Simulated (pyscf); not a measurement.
Optimised with ωB97X-D3(BJ)/def2-SVP in PySCF. Correlated levels are frozen-core, on RHF or UHF. ΔMP2 is the change of the MP2 total energy from the triple- to the quadruple-zeta basis.

**Question.** For H₃Si–AlH–AsH₂ -> HAl=AsH + SiH₄, an elimination (singlet surface; As–H, Al–Si broken, H–Si formed), PBE/def2-TZVP gives ΔE‡ = 36.9 kcal/mol and ΔE = +27.7 kcal/mol (zero: the reactant's lowest minimum found). In which direction and how far do B3LYP-D3(BJ)/def2-TZVP, M06-2X/def2-TZVP, CCSD(T)/def2-TZVPP + ΔMP2(QZVPP) move these?

**Answer.** B3LYP-D3(BJ): ΔE‡ = 42.8 kcal/mol, ΔE = +27.8 kcal/mol; M06-2X: ΔE‡ = 44.5 kcal/mol, ΔE = +26.1 kcal/mol; CCSD(T): ΔE‡ = 44.7 kcal/mol, ΔE = +27.9 kcal/mol. PBE's barrier lies under all of them, by 6.0 to 7.8 kcal/mol. Its reaction energy lies among theirs. Low barriers are usual for a GGA, whose delocalisation error favours stretched bonds. On the product side the descent ends in a complex (not fully relaxed), 5.9 kcal/mol under the separated species and 22.6 kcal/mol under the saddle at ωB97X-D3(BJ)/def2-TZVP. At the saddle there is also a short Al–H contact that neither side keeps. At ωB97X-D3(BJ)/def2-TZVP the barrier from the zero used here is 50.7 kcal/mol. HAl=AsH lies 6.8 kcal/mol over its isomer Al–AsH₂ [singlet] (electronic energy, ωB97M-D3(BJ)/def2-TZVP). One saddle was located; it need not be the lowest between these sides. The CCSD(T) − MP2 part came from the unnamed code, without density fitting, on the same reference. The frozen core leaves the outer d or s,p core shells of the metals and heavy elements correlated in the MP2 and CC values, and def2-TZVPP describes them poorly, which can shift differences by a few kcal/mol. Elements up to Kr have no core potential and no relativistic terms here.
